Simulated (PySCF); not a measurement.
Choosing a molecule for a target property.

Species are written as SMILES; each is one conformer at its optimised geometry, gas phase, non-relativistic unless stated; the electronic structure was computed with PySCF and density fitting.

The conformers computed, where there is a choice (atom-mapped SMILES and torsion angles):
- `[CH3:1][N:2]([CH2:3][CH:4]([F:5])[F:6])[SiH2:7][SiH3:8]`: C1–N2–C3–C4 -74°, N2–C3–C4–F5 -158°, C1–N2–Si7–Si8 -163°
- `[CH2:1]=[CH:2][C:3]1=[C:4]([CH3:5])[P:6]1[CH:7]([CH3:8])[CH3:9]`: C1–C2–C3–C4 178°, C4–P6–C7–C8 -35°

The conformers of `CCO[SiH2]O[Si@@H]([SiH3])P` aren't listed.

Problem. Wanted: HOMO–LUMO gap above 6.5 eV (PBE0/pcSseg-1) and HOMO energy below -6.6 eV (PBE0/pcSseg-1), at GFN2-xTB geometries. Which candidate meets both?
A. `C=CC1=C(C)P1C(C)C`
B. `CCO[SiH2]O[Si@@H]([SiH3])P`
C. `CN(CC(F)F)[SiH2][SiH3]`
D. `C=[Si]` [singlet]

Solution. B. Computed values:
| species | HOMO–LUMO gap | HOMO energy |
| --- | --- | --- |
| C=[Si] [singlet] | 3.75 eV | -6.46 eV |
| C=CC1=C(C)P1C(C)C | 4.92 eV | -5.99 eV |
| CN(CC(F)F)[SiH2][SiH3] | 6.12 eV | -6.74 eV |
| CCO[SiH2]O[Si@@H]([SiH3])P | 6.96 eV | -7.23 eV |

Time and hardware: 4 timed runs behind this (PBE0/pcSseg-1 NMR shielding; inputs of 4 to 22 atoms) needed 1.9 s to 2.6 min of wall time each, on one thread of Arm Neoverse N1 or Arm Neoverse V2 (where recorded). Some hosts were shared with other jobs.
